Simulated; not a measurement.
Input (PBE/def2-TZVP):

Input:
```yaml
crystal:
  periodic: [false, false, false]
  atoms:
    - {symbol: N, position_ang: [0.00073453, -0.00649234, 0.32080948]}
    - {symbol: O, position_ang: [0.02743334, 1.09989995, -0.11821611]}
    - {symbol: O, position_ang: [-0.02807606, -1.09421916, -0.16249219]}
basis:
  gaussian:
    orbitals: def2-TZVP
hamiltonian:
  xc: {name: PBE}
magnetization: {spin_polarized: true, initial_magnetization: 1}
relax: {f_tol: 0.003, max_steps: 100}
```

End of the output:

```
relax step   1: F+E_penalty+E_count = -5577.82394731 eV  Δ(F+E_penalty+E_count) = +0.000e0 eV  max|allowed force component| = 1.004e0 eV/Å  Δτ_max = 0.0000 Å  (29 SCF iters, accepted)
these checks for a lower state are left out or cut short: starts, cluster_reference, orbital_swaps, neighbouring_geometries, increment
integrals: 0.01 GiB planned
457 factors; their error is unknown
mean field: 0.22 GiB planned
mean field -5577.83683826 eV, -204.9817230124 hartree, gradient 7.6e-6 eV, S^2 0.751685; 0 other end points of the search recorded, 0 dependent functions left out
the calculation of the forces begins
reference -5577.83685747 eV, -204.9817237183 hartree; 12, 11 occupied and 81, 82 virtual orbitals, 457 factors
relax step   2: F+E_penalty+E_count = -5577.83683826 eV  Δ(F+E_penalty+E_count) = -1.289e-2 eV  max|allowed force component| = 2.751e-1 eV/Å  Δτ_max = 0.0088 Å  (33 SCF iters, accepted)
these checks for a lower state are left out or cut short: starts, cluster_reference, orbital_swaps, neighbouring_geometries, increment
integrals: 0.01 GiB planned
457 factors; their error is unknown
mean field: 0.21 GiB planned
mean field evaluation 32: about -5577.8379 eV, gradient 7.5e-6 eV
mean field -5577.83792493 eV, -204.9817629470 hartree, gradient 7.5e-6 eV, S^2 0.751703; 0 other end points of the search recorded, 0 dependent functions left out
the calculation of the forces begins
reference -5577.83794415 eV, -204.9817636532 hartree; 12, 11 occupied and 81, 82 virtual orbitals, 457 factors
relax step   3: F+E_penalty+E_count = -5577.83792493 eV  Δ(F+E_penalty+E_count) = -1.087e-3 eV  max|allowed force component| = 5.825e-2 eV/Å  Δτ_max = 0.0028 Å  (33 SCF iters, accepted)
these checks for a lower state are left out or cut short: starts, cluster_reference, orbital_swaps, neighbouring_geometries, increment
integrals: 0.01 GiB planned
457 factors; their error is unknown
mean field: 0.21 GiB planned
mean field -5577.83798604 eV, -204.9817651927 hartree, gradient 7.8e-6 eV, S^2 0.751705; 0 other end points of the search recorded, 0 dependent functions left out
the calculation of the forces begins
reference -5577.83800526 eV, -204.9817658991 hartree; 12, 11 occupied and 81, 82 virtual orbitals, 457 factors
relax step   4: F+E_penalty+E_count = -5577.83798604 eV  Δ(F+E_penalty+E_count) = -6.111e-5 eV  max|allowed force component| = 7.342e-3 eV/Å  Δτ_max = 0.0016 Å  (32 SCF iters, accepted)
these checks for a lower state are left out or cut short: starts, cluster_reference, orbital_swaps, neighbouring_geometries, increment
integrals: 0.01 GiB planned
457 factors; their error is unknown
mean field: 0.22 GiB planned
mean field -5577.83798760 eV, -204.9817652500 hartree, gradient 3.9e-5 eV, S^2 0.751705; 0 other end points of the search recorded, 0 dependent functions left out
the calculation of the forces begins
reference -5577.83800682 eV, -204.9817659564 hartree; 12, 11 occupied and 81, 82 virtual orbitals, 457 factors
relax step   5: F+E_penalty+E_count = -5577.83798760 eV  Δ(F+E_penalty+E_count) = -1.561e-6 eV  max|allowed force component| = 5.698e-5 eV/Å  Δτ_max = 0.0002 Å  (21 SCF iters, accepted)
integrals: 0.01 GiB planned
457 factors; their error is unknown
mean field: 0.22 GiB planned
mean field -5577.83798760 eV, -204.9817652500 hartree, gradient 3.9e-5 eV, S^2 0.751705; 1 other end points of the search recorded, 0 dependent functions left out
the calculation of the forces begins
reference -5577.83800682 eV, -204.9817659564 hartree; 12, 11 occupied and 81, 82 virtual orbitals, 457 factors
Total energy: -5577.83800682 eV, -204.9817659564 hartree
Atom 0 at     0.000748    -0.006613     0.326783 Å, force     0.000000    -0.000001     0.000057 eV/Å
Atom 1 at     0.027696     1.110610    -0.120988 Å, force     0.000001     0.000053    -0.000027 eV/Å
Atom 2 at    -0.028352    -1.104808    -0.165694 Å, force    -0.000001    -0.000052    -0.000030 eV/Å
Dipole moment:     0.000112    -0.000994     0.049111 e Å
```

It need not be the lowest isomer of its formula.
